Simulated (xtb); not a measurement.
xtb input (GFN1-xTB):

```bash
xtb mol.xyz --gfn 1 --opt tight --chrg 0 --uhf 0
```
mol.xyz:
```
3

Si     0.00522298     0.00088878     0.13274662
H     -0.03423424     1.08488138    -0.93662313
H     -0.03888754    -1.09732424    -0.92182957
```

End of the output:

```
         :::::::::::::::::::::::::::::::::::::::::::::::::::::
         ::                     SUMMARY                     ::
         :::::::::::::::::::::::::::::::::::::::::::::::::::::
         :: total energy              -2.830605089406 Eh    ::
         :: gradient norm              0.000148252799 Eh/a0 ::
         :: HOMO-LUMO gap              2.654012528846 eV    ::
         ::.................................................::
         :: SCC energy                -2.843378846513 Eh    ::
         :: -> electrostatic           0.003352480897 Eh    ::
         :: repulsion energy           0.013101298029 Eh    ::
         :: dispersion energy         -0.000327540922 Eh    ::
         :: halogen bond corr.         0.000000000000 Eh    ::
         :: add. restraining           0.000000000000 Eh    ::
         :: total charge              -0.000000000000 e     ::
         :::::::::::::::::::::::::::::::::::::::::::::::::::::

           -------------------------------------------------
          |                Property Printout                |
           -------------------------------------------------

    * Orbital Energies and Occupations

         #    Occupation            Energy/Eh            Energy/eV
      -------------------------------------------------------------
         1        2.0000           -0.5895588             -16.0427
         2        2.0000           -0.4403489             -11.9825
         3        2.0000           -0.3779885             -10.2856 (HOMO)
         4                         -0.2804553              -7.6316 (LUMO)
         5                         -0.1997593              -5.4357
         6                         -0.1445092              -3.9323
         7                         -0.1021701              -2.7802
         8                         -0.1021701              -2.7802
         9                         -0.1021701              -2.7802
        10                         -0.0365199              -0.9938
        11                         -0.0188444              -0.5128
        12                          0.7815453              21.2669
        13                          1.0783980              29.3447
      -------------------------------------------------------------
                  HL-Gap            0.0975332 Eh            2.6540 eV
             Fermi-level           -0.3292219 Eh           -8.9586 eV

  Mulliken/CM5 charges         n(s)   n(p)   n(d)
     1Si    0.22031  0.06784   1.724  1.828  0.228
     2H    -0.11016 -0.03392   1.110  0.000  0.000
     3H    -0.11016 -0.03392   1.110  0.000  0.000

Wiberg/Mayer (AO) data.
largest (>0.10) Wiberg bond orders for each atom

 ---------------------------------------------------------------------------
     #   Z sym  total        # sym  WBO       # sym  WBO       # sym  WBO
 ---------------------------------------------------------------------------
     1  14 Si   2.017 --     2 H    1.009     3 H    1.009
     2   1 H    1.009 --     1 Si   1.009
     3   1 H    1.009 --     1 Si   1.009
 ---------------------------------------------------------------------------

Topologies differ in total number of bonds
Writing topology from bond orders to xtbtopo.mol

 dipole moment from electron density (au)
     X       Y       Z
   0.0141   0.0024   0.3591  total (Debye):    0.913

           -------------------------------------------------
          |                Geometry Summary                 |
           -------------------------------------------------

      molecular mass/u    :       30.1013802
   center of mass at/Å    :        0.0029124       0.0004956       0.0740209
  moments of inertia/u·Å² :        0.2181607E+01   0.2208110E+01   0.4389717E+01
rotational constants/cm⁻¹ :        0.7727161E+01   0.7634417E+01   0.3840254E+01

optimized geometry written to: xtbopt.xyz

           -------------------------------------------------
          | TOTAL ENERGY               -2.830605089406 Eh   |
          | GRADIENT NORM               0.000148252799 Eh/α |
          | HOMO-LUMO GAP               2.654012528846 eV   |
           -------------------------------------------------

------------------------------------------------------------------------
------------------------------------------------------------------------
Note: The following floating-point exceptions are signalling: IEEE_DENORMAL
normal termination of xtb
 total:
 SCF:
 ANC optimizer:
```
